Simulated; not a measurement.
System: CH₅S₂Si, charge 0, multiplicity 2. SMILES: S[Si](C)S
Structure (B3LYP-D3(BJ)/def2-TZVP minimum search):
```xyz
9

C     -2.0606    -0.3335     0.1833
Si    -0.2925    -0.3118    -0.4540
S      0.8758    -1.2865     1.0686
S      0.4404     1.6826    -0.8570
H     -2.7285     0.1128    -0.5538
H     -2.1336     0.2429     1.1091
H     -2.3863    -1.3564     0.3797
H      2.0601    -1.0039     0.5004
H      0.5876     2.0338     0.4356
```
Charge 0, spin multiplicity 2.

Wanted: enthalpy of formation at 298 K, in kcal/mol. Terms: no dispersion term unless named; non-relativistic; UHF or UKS for open shells; frozen cores in correlated levels; spin-orbit terms left out; 6-31G* and kin with 6d, 5d where marked. CBS marks a two-point X^-3 extrapolation of the correlation energy; Hartree-Fock from the larger set. First-principles rows: single points at B3LYP-D3(BJ) geometries, with unscaled harmonic terms from B3LYP/6-31G* at its own minima, enthalpies of formation by atomisation with measured atoms.

```tsv
species	coefficient	E at B3LYP/6-31G*, Eh	E at B3LYP/def2-TZVPD, Eh	H(298 K) - E, kcal/mol
C[Si](S)S	+1	-1127.01007	-1127.12888	40.55
C atom	-1	-37.84628	-37.85953	-
H atom	-5	-0.50027	-0.50215	-
S atom	-2	-398.10499	-398.13302	-
Si atom	-1	-289.37173	-289.39218	-
```

The atoms take no thermal term, since their enthalpies of formation at 0 K are used: the result is the sum of coefficient times E, plus the molecule's thermal term, plus number times (enthalpy of formation minus H(298) - H(0)) over the atoms. Measured values of the atoms (G2/97 table in ASE), kcal/mol:

```
atom  number  enthalpy of formation of the gas at 0 K  H(298) - H(0) of the element's standard state
----  ------  ---------------------------------------  ---------------------------------------------
C          1                                   169.98                                           0.25
H          5                                    51.63                                           1.01
S          2                                    65.66                                           1.05
Si         1                                   106.60                                           0.76
```

Coupled cluster is a level with limits of its own, used here on species with T1 under 0.025 (0.045 for open shells) and stable references: CCSD(T)/CBS(cc-pV(T+d)Z,cc-pV(Q+d)Z). Value to compare with, CCSD(T)/CBS(cc-pV(T+d)Z,cc-pV(Q+d)Z): -4.9 kcal/mol. 1 Eh = 627.5095 kcal/mol.

Q: Work the quantity out at each level, and compare with CCSD(T)/CBS(cc-pV(T+d)Z,cc-pV(Q+d)Z).

A: 
- B3LYP/6-31G*: the sum of coefficient times E is -1.08073 Eh, or -678.17 kcal/mol; the thermal terms add 40.55; the atoms' measured terms add 657.89. Result: 20.3 kcal/mol. Its difference against CCSD(T)/CBS(cc-pV(T+d)Z,cc-pV(Q+d)Z) is 25.2 kcal/mol.
- B3LYP/def2-TZVPD: the sum of coefficient times E is -1.10038 Eh, or -690.50 kcal/mol; the thermal terms add 40.55; the atoms' measured terms add 657.89. Result: 7.9 kcal/mol. Its difference against CCSD(T)/CBS(cc-pV(T+d)Z,cc-pV(Q+d)Z) is 12.8 kcal/mol.
